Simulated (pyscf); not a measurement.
`[NH2][Zr]([NH2])([NH2])[NH2]` + `[H][H]` -> `[NH3]` + `[NH2][ZrH]([NH2])[NH2]` (four-centre exchange; singlet surface; N–Zr, H–H broken, H–N, H–Zr formed). Optimised with ωB97X-D3(BJ)/def2-SVP in PySCF. Energies in kcal/mol from the separated reactants.

```csv
level,barrier,reaction energy
r²SCAN/def2-TZVP,…,…
B3LYP-D3(BJ)/def2-TZVP,23.8,+19.1
PBE0-D3(BJ)/def2-TZVP,21.1,+17.9
M06-2X/def2-TZVP,…,+21.2
ωB97M-D3(BJ)/def2-TZVP,23.8,+17.7
HF/def2-TZVP,33.4,+13.7
```

Task: Some entries are withheld; supply them.

Result: 
- r²SCAN/def2-TZVP, barrier: 21.7
- r²SCAN/def2-TZVP, reaction energy: +19.7
- M06-2X/def2-TZVP, barrier: 24.5

The functionals in the table span 3.4 kcal/mol in this barrier, from PBE0-D3(BJ) to M06-2X. On the product side the descent ends in an adduct with a N–Zr contact (not fully relaxed), 18.5 kcal/mol under the separated species and 21.8 kcal/mol under the saddle at ωB97X-D3(BJ)/def2-TZVP. What is counted as broken (N–Zr) persists as a longer contact in the product adduct; parting that adduct is a step of its own. At the saddle there is also a short H–Zr contact that neither side keeps. This is the saddle that the search found; another between the same sides may lie lower. Elements past Kr carry the def2 core potentials, without spin-orbit coupling.
